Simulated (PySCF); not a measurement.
Molecule: `C#C/C=C/C=S`, C5H4S.

Bonds (- single, = double, # triple, : aromatic): C1#C2 1.215 Å, C2-C3 1.413 Å, C3=C4 1.357 Å, C4-C5 1.440 Å, C5=S6 1.628 Å. C1 carries H7; C3 carries H8; C4 carries H9; C5 carries H10. Stereochemistry as in C#C/C=C/C=S.

Geometry PBE0-D3(BJ)/def2-SVP throughout; GIAO in PySCF 2.14, gas phase, one conformer, non-relativistic; equivalent atoms averaged; basis pcSseg-2.

For orientation, B3LYP gives these shifts δ (against TMS at the same level): C5 253.1, C4 162.6, C3 141.2, C1 111.2, C2 87.0, H10 11.42, H9 7.05, H8 6.16, H7 4.40 ppm.

A run gave: C5 231.3, C4 151.3, C3 130.6, C1 108.2, C2 86.1, H10 11.32, H9 6.71, H8 6.05, H7 4.89 ppm (shifts δ (against TMS at the same level)).

Question: Which functional was used in that run?
A. BP86
B. B97-2
C. BLYP
D. KT2

Answer: D. C5 tells them apart best: KT2 gives 231.3, BP86 gives 246.9, B97-2 gives 246.1, BLYP gives 248.1 ppm.

Timing: 5 timed runs behind this (inputs of 10 atoms) took 25 to 46 s of wall time each (median 41 s), on one thread (processor not recorded). For example: B97-2/pcSseg-2 NMR shielding, 25 s; KT2/pcSseg-2 NMR shielding, 46 s. Each time covers all that its run computed.
